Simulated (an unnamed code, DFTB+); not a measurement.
Redistribution: C4H10 + C4H10S → C3H8S + C5H12

Species: C4H10 (isobutane) `CC(C)C`, singlet; C4H10S (isobutyl mercaptan) `CC(C)CS`, singlet; C3H8S (2-propanethiol) `CC(C)S`, singlet; C5H12 `CCC(C)C`, singlet. The partners trade CH3 for SH; both sit on C, so the bond types are kept.

Shapes, held fixed at every level: PBE0-D4/def2-TZVP. Flexible molecules stand in one conformer, not always the lowest. Programs: unnamed code, DFTB+ 25.1. Electronic energies: no zero-point or thermal term.

```
               level                    kind  ΔE (kJ/mol)  less CCSD(T)/CBS estimate
        DFTB3-D3(BJ)          semi-empirical         -0.3                       +1.4
       HF/def2-TZVPP            Hartree–Fock         -0.5                       +1.2
r2SCAN-D4/def2-TZVPP                meta-GGA         -2.1                       -0.4
 B3LYP-D4/def2-TZVPP           global hybrid         -2.2                       -0.5
  wB97X-V/def2-TZVPP  range-separated hybrid         -1.6                       +0.1
      MP2/def2-TZVPP     perturbation theory         -1.2                       +0.5
  CCSD(T)/def2-TZVPP   coupled cluster or CI         -1.2                       +0.5
CCSD(T)/CBS estimate   coupled cluster or CI         -1.7                        0.0
```

The highest level, CCSD(T)/CBS estimate, gives ΔE = -1.7 kJ/mol; the levels span -2.2 to -0.3. That is about zero within the method's error. The column of differences is taken from that level and isn't an error. No measured value is set beside it here. The CBS estimate extrapolates MP2 from def2-TZVPP and def2-QZVPP and adds CCSD(T) − MP2 in the triple-zeta set, cores frozen.

The unnamed code was a development build.
